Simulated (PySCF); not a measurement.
Gas-phase reaction: 2 CH3SiH2 + C4H8 (1-butene) ⇌ 2 (CH3)3Si

Computed with PySCF (xtb for GFN2) and rigid-rotor harmonic-oscillator thermochemistry at 1 bar. S°(298 K) at PBE0/def2-TZVP differs from the NASA 1993 table for C4H8 (1-butene) (-15 J/mol/K); whether the harmonic model or the table's entry is off was not settled. † marks an energy on the PBE0/def2-TZVP geometry and frequencies; other levels use their own. MP2 freezes the core. Open shells (unrestricted): CH3SiH2 (multiplicity 2), (CH3)3Si (multiplicity 2); the rest are closed-shell singlets. GFN2 has no spin-polarisation term. CH3SiH2, (CH3)3Si: computed as isolated molecules; such fragments, hydroxides, amides, oligomers or adducts are transient or little studied in the gas. MP2 isn't extrapolated to the basis-set limit; its ΔH°(298 K) is -203.7 kJ in def2-SVP and -241.8 kJ in def2-TZVPP. The harmonic model lacks anharmonicity and excited electronic states, which grow with temperature; levels with a mode under 35 cm⁻¹ are left out. Internal rotation in CH3SiH2, C4H8 (1-butene), (CH3)3Si is treated as a harmonic vibration of one conformer, which makes the entropy rough.

ΔH° and ΔS° at 298 K: GFN2-xTB -30 kJ, -145 J/K; M06-2X/def2-TZVP† -237 kJ, -154 J/K; MP2/def2-TZVPP† -242 kJ, -154 J/K; PBE/def2-TZVP† -230 kJ, -154 J/K; ωB97X-V/def2-TZVP† -235 kJ, -154 J/K.

### Question
With the heat capacities included, give log10 K (1 bar) at 600, 1000, 1200, 1400, 2500 K from GFN2-xTB, M06-2X/def2-TZVP†, MP2/def2-TZVPP†, PBE/def2-TZVP†, ωB97X-V/def2-TZVP†.

### Answer
| T (K) | GFN2-xTB | M06-2X/def2-TZVP† | MP2/def2-TZVPP† | PBE/def2-TZVP† | ωB97X-V/def2-TZVP† |
|---|---|---|---|---|---|
| 600 | -4.9 | 12.8 | 13.2 | 12.2 | 12.6 |
| 1000 | -5.8 | 4.8 | 5.1 | 4.4 | 4.7 |
| 1200 | -6.0 | 2.8 | 3.1 | 2.5 | 2.8 |
| 1400 | -6.1 | 1.4 | 1.6 | 1.2 | 1.4 |
| 2500 | -6.4 | -2.1 | -2.0 | -2.3 | -2.1 |
